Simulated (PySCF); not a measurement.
A molecule has these computed properties:

- dipole moment (HF/def2-TZVPD, PySCF; gas phase, geometry PBE0-D3(BJ)/def2-TZVP) = 0.58 D
- mean static polarisability (HF/def2-TZVPD, PySCF; gas phase, geometry PBE0-D3(BJ)/def2-TZVP) = 18.2 bohr³
- mean static polarisability (PBE0/def2-TZVPD, PySCF; gas phase, geometry PBE0-D3(BJ)/def2-TZVP) = 19.0 bohr³
- highest occupied level (HF/def2-TZVPD, PySCF; gas phase, geometry PBE0-D3(BJ)/def2-TZVP) = -13.39 eV
- orbital gap (PBE/def2-TZVPD, PySCF; gas phase, geometry PBE0-D3(BJ)/def2-TZVP) = 7.01 eV
- dipole moment (PBE/def2-TZVPD, PySCF; gas phase, geometry PBE0-D3(BJ)/def2-TZVP) = 0.16 D
- highest occupied level (PBE/def2-TZVPD, PySCF; gas phase, geometry PBE0-D3(BJ)/def2-TZVP) = -8.38 eV
- highest occupied level (PBE0/def2-TZVPD, PySCF; gas phase, geometry PBE0-D3(BJ)/def2-TZVP) = -9.84 eV
- orbital gap (HF/def2-TZVPD, PySCF; gas phase, geometry PBE0-D3(BJ)/def2-TZVP) = 15.67 eV

To which candidate do these values belong?
A) CH3O+ (SMILES C=[OH+])
B) H3NZn (SMILES [NH2][ZnH])
C) H6BN (SMILES B.N)
D) N2O (SMILES N#[N+][O-])

D, N2O (SMILES N#[N+][O-]). The others differ: CH3O+ (SMILES C=[OH+]) has highest occupied level -16.86 eV (PBE/def2-TZVPD, PySCF; gas phase, geometry PBE-D3(BJ)/def2-TZVP) and orbital gap 5.45 eV (PBE/def2-TZVPD, PySCF; gas phase, geometry PBE-D3(BJ)/def2-TZVP); H3NZn (SMILES [NH2][ZnH]) has orbital gap 4.44 eV (PBE/def2-TZVPD, PySCF) and highest occupied level -5.52 eV (PBE/def2-TZVPD, PySCF); H6BN (SMILES B.N) has mean static polarisability 32.0 bohr³ (PBE0/def2-TZVPD, PySCF; gas phase, geometry r2SCAN-D4/def2-TZVP) and highest occupied level -7.82 eV (PBE0/def2-TZVPD, PySCF; gas phase, geometry r2SCAN-D4/def2-TZVP).
